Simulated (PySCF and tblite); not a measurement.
1,3-Pentadiene, (Z)-, C₅H₈, numbered as in [CH2:1]=[CH:2]/[CH:3]=[CH:4]\[CH3:5].

Conformers came from 90 starts (ETKDG and KDG, MMFF94s, GFN2-xTB); geometries are PBE0-D3(BJ)/def2-SVP. Free energies are PBE0-D3(BJ)/def2-TZVP single points with GFN2-xTB rigid-rotor and vibrational terms (modes under about 100 cm⁻¹ blended into free rotors). Symmetry numbers and mirror images are counted. Conformers within 3 kcal/mol (GFN2-xTB free energy) were kept, 8 at most. GIAO shieldings: WP04/pcSseg-2. Shifts are against TMS (¹H), TMS (¹³C) at the same level. (PySCF 2.14, tblite 0.8.)

Torsions listed: C1–C2–C3–C4. Of a mirror pair one member is shown.

```json
{"conformer": "1", "shape": "180°", "weight %": "99.6", "dipole D": "0.60"}
{"conformer": "2", "shape": "36°", "weight %": "0.4", "dipole D": "0.35"}
```

(1) How does the computed dipole moment compare with the measured one in the gas phase?

## Answers

(1) Computed: 0.60 D in the leading conformer, 0.60 D as root mean square over the ensemble. Measured: 0.5 D (NIST CCCBDB Release 22 (SRD 101), experimental dipoles), which may belong to one conformer.

Run time: the run behind this (13 atoms in its input) took 2.2 min (wall time) on one thread of Arm Neoverse V2. The host was shared with other jobs.
